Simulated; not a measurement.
Input file:

```yaml
crystal:
  periodic: [false, false, false]
  atoms:
    - {symbol: N, position_ang: [1.629886, 0.071221, 0.049892]}
    - {symbol: H, position_ang: [1.579886, 0.021221, -0.000108]}
    - {symbol: H, position_ang: [-0.558891, 0.879476, -0.002760]}
    - {symbol: H, position_ang: [-0.535066, -0.894171, 0.002834]}
basis:
  gaussian: {orbitals: cc-pVDZ}
total_charge: 1
magnetization: {spin_polarized: true, initial_magnetization: 1}
correlation: {method: bccd_t, electrons: outside_noble_gas}
accuracy: high
output: {forces: true}
```

```sh
$ dft run in.yaml --threads 1 --pin off --events-out ev --progress --plain --max-ram 2393MiB
```

Task: One thing in this input was set wrong on purpose, beside settings that are merely unusual. What is the gravest fault, and what does the program do?

Result: Atoms on top of each other. How the run ends: converged.
```
512 factors; integrals over basis functions are off by at most 3.5e-9 eV
mean field evaluation 1: about -720.1845 eV, gradient 7.2e1 eV
mean field evaluation 2: about -720.1806 eV, gradient 7.2e1 eV
mean field evaluation 4: about -730.7062 eV, gradient 4.1e1 eV
mean field evaluation 8: about -746.3538 eV, gradient 7.0e0 eV
mean field evaluation 16: about -747.7003 eV, gradient 4.7e0 eV
mean field evaluation 32: about -746.3549 eV, gradient 7.0e0 eV
mean field evaluation 64: about -748.0454 eV, gradient 2.4e0 eV
mean field evaluation 96: about -746.9838 eV, gradient 2.2e0 eV
mean field evaluation 128: about -743.0031 eV, gradient 4.0e0 eV
mean field evaluation 160: about -746.9867 eV, gradient 3.3e0 eV
...
cycle  54  -3.42916506 eV  change  -3.7e-10 eV  update   4.4e-9
cycle  55  -3.42916506 eV  change   8.0e-10 eV  update   3.3e-9
cycle  56  -3.42916506 eV  change   6.9e-11 eV  update   2.5e-9
cycle  57  -3.42916506 eV  change  -4.7e-10 eV  update   2.1e-9
cycle  58  -3.42916506 eV  change   -1.0e-9 eV  update   1.6e-9
cycle  59  -3.42916506 eV  change  -8.3e-10 eV  update   1.1e-9
cycle  60  -3.42916507 eV  change  -4.8e-10 eV  update  7.8e-10
cycle  61  -3.42916507 eV  change  -2.4e-10 eV  update  5.7e-10
cycle  62  -3.42916507 eV  change  -1.7e-10 eV  update  4.2e-10
cycle  63  -3.42916507 eV  change  -1.9e-10 eV  update  3.1e-10
perturbative correction -0.07973945 eV, -0.0029303708 hartree
WARN: these amplitudes may be one of several solutions (largest doubles amplitude 0.07, level shift 1.09 eV)
the calculation of the forces begins
Total energy: -751.67477788 eV, -27.6235385835 hartree
Atom 0 at     1.629886     0.071221     0.049892 Å, force  6856.031409  6861.752379  6859.532889 eV/Å
Atom 1 at     1.579886     0.021221    -0.000108 Å, force -6856.554448 -6861.931180 -6859.614335 eV/Å
Atom 2 at    -0.558891     0.879476    -0.002760 Å, force     0.241272    -1.731408     0.110361 eV/Å
Atom 3 at    -0.535066    -0.894171     0.002834 Å, force     0.281767     1.910208    -0.028915 eV/Å
Dipole moment:    -1.597729    -0.157787    -0.084476 e Å
```

Cost: the BCCD(T)/cc-pVDZ run behind this (4 atoms in its input) took 4.9 s on one thread of Arm Neoverse V1. The host was shared, and the program was a development build.
